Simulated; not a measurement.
Input (B3LYP/def2-TZVPD):

Input:
```yaml
crystal:
  periodic: [false, false, false]
  atoms:
    - {symbol: Cl, position_ang: [-0.00000000, -0.00000000, -0.07122178]}
    - {symbol: H, position_ang: [0.00000000, 0.00000000, 1.21077034]}
basis:
  gaussian:
    orbitals: def2-TZVPD
hamiltonian:
  xc: {name: B3LYP}
magnetization: {spin_polarized: true, initial_magnetization: 2}
```

End of the output:

```
integrals: 0.01 GiB planned
347 factors; their error is unknown
mean field: 0.12 GiB planned
mean field evaluation 1: about -12532.4416 eV, gradient 7.9e0 eV
mean field evaluation 2: about -12532.6705 eV, gradient 5.8e0 eV
mean field evaluation 4: about -12532.8618 eV, gradient 1.6e-1 eV
mean field evaluation 8: about -12532.8832 eV, gradient 2.3e-3 eV
mean field -12532.88321578 eV, -460.5749630867 hartree, gradient 2.5e-5 eV, S^2 2.003606; 0 other end points of the search recorded, 0 dependent functions left out
reference -12532.88338229 eV, -460.5749692058 hartree; 10, 8 occupied and 45, 47 virtual orbitals, 347 factors
Total energy: -12532.88338229 eV, -460.5749692058 hartree
```

This state (charge 0, triplet) is run at the relaxed geometry of the species with charge 0 and multiplicity 1, and is a spin state other than that species' own.
